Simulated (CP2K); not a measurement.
# C3H8S (2-propanethiol): GFN1-xTB

What is the energy change on altering one bond length of C3H8S (2-propanethiol) at GFN1-xTB? 

The calculation is run with CP2K 2026.2.

4 further runs of the same task are left out: 4 that didn't finish.

## (1) The molecule

C3H8S: 12 atoms, total charge 0, spin state singlet. As SMILES, `CC(C)S`. Geometry: relaxed at PBE0-D4/def2-TZVP. This is one conformer, not always the lowest.

Bond lengths: C1–C2 1.518 Å, C2–C3 1.518 Å, C2–S4 1.822 Å, C1–H5 1.090 Å, C1–H6 1.094 Å, C1–H7 1.094 Å, C2–H8 1.095 Å, C3–H9 1.094 Å, C3–H10 1.093 Å, C3–H11 1.091 Å, S4–H12 1.344 Å. Some angles: C1–C2–C3 112.3°, C1–C2–S4 111.9°, C3–C2–S4 111.9°, C1–C2–H8 109.0°, C3–C2–H8 109.0°, S4–C2–H8 102.2°, C2–C1–H5 111.4°, C2–C1–H6 110.5°, C2–C1–H7 110.5°, C2–C3–H9 110.4°.

## (2) The energy at GFN1-xTB

molecule.pdb reads:

```
HETATM    1 C    MOL A   1      -0.718   0.903  -0.646  1.00  0.00           C
HETATM    2 C    MOL A   1       0.229  -0.262  -0.424  1.00  0.00           C
HETATM    3 C    MOL A   1       0.999  -0.139   0.878  1.00  0.00           C
HETATM    4 S    MOL A   1      -0.624  -1.866  -0.560  1.00  0.00           S
HETATM    5 H    MOL A   1      -1.246   0.811  -1.595  1.00  0.00           H
HETATM    6 H    MOL A   1      -1.464   0.949   0.153  1.00  0.00           H
HETATM    7 H    MOL A   1      -0.168   1.849  -0.642  1.00  0.00           H
HETATM    8 H    MOL A   1       0.940  -0.306  -1.256  1.00  0.00           H
HETATM    9 H    MOL A   1       1.569   0.795   0.898  1.00  0.00           H
HETATM   10 H    MOL A   1       0.314  -0.130   1.730  1.00  0.00           H
HETATM   11 H    MOL A   1       1.691  -0.972   1.010  1.00  0.00           H
HETATM   12 H    MOL A   1      -1.446  -1.688   0.488  1.00  0.00           H
END
```

calc.inp reads:

```
&GLOBAL
  PROJECT calc
  RUN_TYPE ENERGY
  PRINT_LEVEL MEDIUM
&END

&FORCE_EVAL
  METHOD Quickstep
  &DFT
    CHARGE 0
    MULTIPLICITY 1
    &QS
      METHOD XTB
      EPS_DEFAULT 1.0E-10
      &XTB
        GFN_TYPE 1
        CHECK_ATOMIC_CHARGES F
      &END
    &END
    &POISSON
      PERIODIC NONE
      POISSON_SOLVER ANALYTIC
    &END
    &SCF
      SCF_GUESS ATOMIC
      EPS_SCF 1.0E-06
      MAX_SCF 80
      ADDED_MOS 4
      &DIAGONALIZATION
        ALGORITHM STANDARD
      &END
      &MIXING
        METHOD BROYDEN_MIXING
        ALPHA 0.3
        NBUFFER 8
      &END
      &SMEAR ON
        METHOD FERMI_DIRAC
        ELECTRONIC_TEMPERATURE [K] 300
      &END
    &END
    &PRINT
      &MOMENTS
        PERIODIC F
        REFERENCE COM
        MAX_MOMENT 1
      &END
      &MO ON
        ENERGIES T
        OCCUPATION_NUMBERS T
        NDIGITS 6
        &EACH
          QS_SCF 0
        &END
        ADD_LAST NUMERIC
      &END
      &HIRSHFELD OFF
      &END
    &END
  &END
  &SUBSYS
    &CELL
      ABC [angstrom] 11.2 11.7 11.3
      PERIODIC NONE
    &END
    &TOPOLOGY
      COORD_FILE_NAME molecule.pdb
      COORD_FILE_FORMAT PDB
      CONN_FILE_FORMAT OFF
      &CENTER_COORDINATES
      &END
    &END
  &END
&END
```

Command:

```console
$ OMP_NUM_THREADS=1 cp2k.psmp -i calc.inp -o calc.out
```

Output:

```text
CP2K| version string:                                       CP2K version 2026.2
[...]
 GLOBAL| Method name                                                        CP2K
[...]
 GLOBAL| Run type                                                         ENERGY
[...]
                             - Atoms:                                         12
[...]
                             - Spherical basis functions:                     37
[...]
 Number of electrons:                                                         26
[...]
     1 NoMix/Diag. 0.30E+00    0.0     0.31474465       -14.3433874796 -1.43E+01
[...]
    24 Broy./Diag. 0.30E+00    0.0     0.00000065       -14.3607707419 -8.29E-08
  *** SCF run converged in    24 steps ***
[...]
  Fermi energy:                                                -0.20401652069852
[...]
 TB_DIPOLE| Moment [Debye]         -0.05233805       0.76721376       0.58387030
 TB_DIPOLE| Derivative [a.u.]       0.00000000       0.00000000       0.00000000
[...]
 ENERGY| Total FORCE_EVAL ( QS ) energy [hartree]            -14.360770741851702
[...]
```

It took 0.34 s on 1 thread of Arm Neoverse V1, shared host.

## (3) The distorted shape

molecule.pdb reads:

```
HETATM    1 C    MOL A   1      -1.074   0.926  -0.229  1.00  0.00           C
HETATM    2 C    MOL A   1      -0.126  -0.239  -0.008  1.00  0.00           C
HETATM    3 C    MOL A   1       0.644  -0.117   1.294  1.00  0.00           C
HETATM    4 S    MOL A   1      -0.979  -1.844  -0.144  1.00  0.00           S
HETATM    5 H    MOL A   1      -1.602   0.833  -1.179  1.00  0.00           H
HETATM    6 H    MOL A   1      -1.819   0.971   0.569  1.00  0.00           H
HETATM    7 H    MOL A   1      -0.523   1.872  -0.226  1.00  0.00           H
HETATM    8 H    MOL A   1       0.940  -0.306  -1.256  1.00  0.00           H
HETATM    9 H    MOL A   1       1.214   0.818   1.314  1.00  0.00           H
HETATM   10 H    MOL A   1      -0.041  -0.108   2.146  1.00  0.00           H
HETATM   11 H    MOL A   1       1.336  -0.949   1.426  1.00  0.00           H
HETATM   12 H    MOL A   1      -1.801  -1.665   0.904  1.00  0.00           H
END
```

gas.inp reads:

```
&GLOBAL
  PROJECT gas
  RUN_TYPE ENERGY
  PRINT_LEVEL MEDIUM
&END GLOBAL

&FORCE_EVAL
  METHOD QS
  &DFT
    CHARGE 0
    MULTIPLICITY 1
    &QS
      METHOD XTB
      EPS_DEFAULT 1.0E-10
      &XTB
        GFN_TYPE 1
        CHECK_ATOMIC_CHARGES F
      &END XTB
    &END QS
    &POISSON
      PERIODIC NONE
      POISSON_SOLVER ANALYTIC
    &END POISSON
    &SCF
      SCF_GUESS ATOMIC
      EPS_SCF 1.0E-06
      MAX_SCF 80
      ADDED_MOS 4
      &DIAGONALIZATION
        ALGORITHM STANDARD
      &END DIAGONALIZATION
      &MIXING
        METHOD BROYDEN_MIXING
        ALPHA 0.3
        NBUFFER 8
      &END MIXING
      &SMEAR ON
        METHOD FERMI_DIRAC
        ELECTRONIC_TEMPERATURE [K] 300
      &END SMEAR
    &END SCF
    &PRINT
      &MOMENTS
        PERIODIC F
        REFERENCE COM
        MAX_MOMENT 1
      &END MOMENTS
      &MO ON
        ENERGIES T
        OCCUPATION_NUMBERS T
        NDIGITS 6
        &EACH
          QS_SCF 0
        &END EACH
        ADD_LAST NUMERIC
      &END MO
      &HIRSHFELD OFF
      &END HIRSHFELD
    &END PRINT
  &END DFT
  &SUBSYS
    &CELL
      ABC [angstrom] 11.2 11.7 11.4
      PERIODIC NONE
    &END CELL
    &TOPOLOGY
      COORD_FILE_NAME molecule.pdb
      COORD_FILE_FORMAT PDB
      CONN_FILE_FORMAT OFF
      &CENTER_COORDINATES
      &END CENTER_COORDINATES
    &END TOPOLOGY
  &END SUBSYS
&END FORCE_EVAL
```

Command:

```console
$ OMP_NUM_THREADS=1 cp2k.psmp -i gas.inp -o gas.out
```

Output:

```text
CP2K| version string:                                       CP2K version 2026.2
[...]
 GLOBAL| Method name                                                        CP2K
[...]
 GLOBAL| Run type                                                         ENERGY
[...]
                             - Atoms:                                         12
[...]
                             - Spherical basis functions:                     37
[...]
 Number of electrons:                                                         26
[...]
     1 NoMix/Diag. 0.30E+00    0.0     0.38564608       -14.2665878882 -1.43E+01
[...]
    43 Broy./Diag. 0.30E+00    0.0     0.00000044       -14.2895931808 -2.23E-07
  *** SCF run converged in    43 steps ***
[...]
  Fermi energy:                                                -0.26058767935402
[...]
 TB_DIPOLE| Moment [Debye]         -0.36010109       0.81553235       0.96336994
 TB_DIPOLE| Derivative [a.u.]       0.00000000       0.00000000       0.00000000
[...]
 ENERGY| Total FORCE_EVAL ( QS ) energy [hartree]            -14.289593180833995
[...]
```

It took 0.4 s on 1 thread of Arm Neoverse V1, shared host.

## (4) What came out

At GFN1-xTB:

```
                                                         quantity          value
                                        first shape: total energy   -14.36077 Eh
           first shape: dipole moment (from atomic charges alone)         0.97 D
                                         first shape: HOMO energy      -10.75 eV
                                         first shape: LUMO energy       -4.66 eV
                                       first shape: HOMO–LUMO gap        6.09 eV
                                   first shape: dispersion energy  -10.59 kJ/mol
                                    distorted shape: total energy   -14.28959 Eh
       distorted shape: dipole moment (from atomic charges alone)         1.31 D
                                     distorted shape: HOMO energy      -10.80 eV
                                     distorted shape: LUMO energy       -6.19 eV
                                   distorted shape: HOMO–LUMO gap        4.60 eV
                               distorted shape: dispersion energy  -11.60 kJ/mol
energy change with the C2–H8 bond stretched from 1.095 to 1.643 Å       1.937 eV
```

**Reading.** One bond (distorted shape) is far stretched, which a spin-restricted single reference describes badly. With the C2–H8 bond stretched from 1.095 to 1.643 Å the energy rises by 1.94 eV (187 kJ/mol). The first shape isn't relaxed at this level, so the change isn't measured from a minimum. A restricted reference can't describe the breaking bond well at this length. The dipole (first shape) comes from point charges on the atoms alone, without atomic dipoles, so it is partial. The dipole (distorted shape) comes from point charges on the atoms alone, without atomic dipoles, so it is partial.
